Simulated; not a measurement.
The input, for the program:

```yaml
crystal:
  periodic: [false, false, false]
  atoms:
    - {symbol: Ge, position_ang: [0.000000, 0.000000, 0.000000]}
    - {symbol: As, position_ang: [0.000000, 0.000000, 2.405300]}
basis:
  gaussian: {orbitals: STO-3G}
total_charge: 1
magnetization: {spin_polarized: true, initial_magnetization: 2}
hamiltonian: {xc: {name: PBE0}, pseudopotentials: {relativity: none}}
correlation: {method: ccsdtq, electrons: outside_noble_gas}
```

```sh
$ dft run in.yaml --threads 1 --pin off --events-out ev --progress --plain --max-ram 2393MiB
```

Task: Roughly how long does this take on 1 thread of Arm Neoverse V1, shared host, and how much host memory?

Result: 15 s wall and 0.18 GiB.

```
421 factors; integrals over basis functions are off by at most 3.5e-8 eV
mean field evaluation 1: about -115957.4054 eV, gradient 7.9e1 eV
mean field evaluation 2: about -115957.3988 eV, gradient 7.9e1 eV
mean field evaluation 4: about -115974.7992 eV, gradient 3.7e1 eV
mean field evaluation 8: about -115999.0745 eV, gradient 1.6e0 eV
mean field evaluation 16: about -115999.1038 eV, gradient 1.1e-3 eV
mean field evaluation 32: about -115998.4463 eV, gradient 8.5e-2 eV
mean field evaluation 64: about -115990.5923 eV, gradient 2.6e1 eV
mean field evaluation 96: about -115990.0818 eV, gradient 4.4e0 eV
mean field evaluation 128: about -115998.1265 eV, gradient 2.1e0 eV
mean field -115999.10380976 eV, -4262.8884379923 hartree, gradient 1.2e-6 eV, S^2 2.013366; 8 other end points of the search recorded, 0 dependent functions left out
28 core orbitals not correlated, not the lowest: weight in the atoms' cores, before any rotation towards them, 0.871 or more for the frozen orbitals, at most 0.112 for the correlated occupied ones
reference -115941.60077594 eV, -4260.7752404762 hartree; 5, 3 occupied and 3, 5 virtual orbitals, 421 factors
second order -1.40904415 eV of doubles, -0.15205525 eV of singles
cycle   1  -1.69888383 eV  change   -1.5e-1 eV  update   8.8e-2
cycle   2  -1.86111673 eV  change   -1.6e-1 eV  update   3.9e-2
cycle   3  -1.96255045 eV  change   -1.0e-1 eV  update   1.8e-2
cycle   4  -1.97324863 eV  change   -1.1e-2 eV  update   5.4e-3
cycle   5  -1.97670690 eV  change   -3.5e-3 eV  update   2.3e-3
cycle   6  -1.97642179 eV  change    2.9e-4 eV  update   1.1e-3
cycle   7  -1.97554628 eV  change    8.8e-4 eV  update   4.5e-4
cycle   8  -1.97539292 eV  change    1.5e-4 eV  update   2.0e-4
cycle   9  -1.97562811 eV  change   -2.4e-4 eV  update   7.3e-5
cycle  10  -1.97560214 eV  change    2.6e-5 eV  update   2.8e-5
cycle  11  -1.97561621 eV  change   -1.4e-5 eV  update   1.3e-5
cycle  12  -1.97561410 eV  change    2.1e-6 eV  update   8.0e-6
cycle  13  -1.97561423 eV  change   -1.3e-7 eV  update   3.7e-6
cycle  14  -1.97561357 eV  change    6.6e-7 eV  update   1.4e-6
cycle  15  -1.97561317 eV  change    4.0e-7 eV  update   6.0e-7
Total energy: -115943.57638911 eV, -4260.8478429210 hartree
```
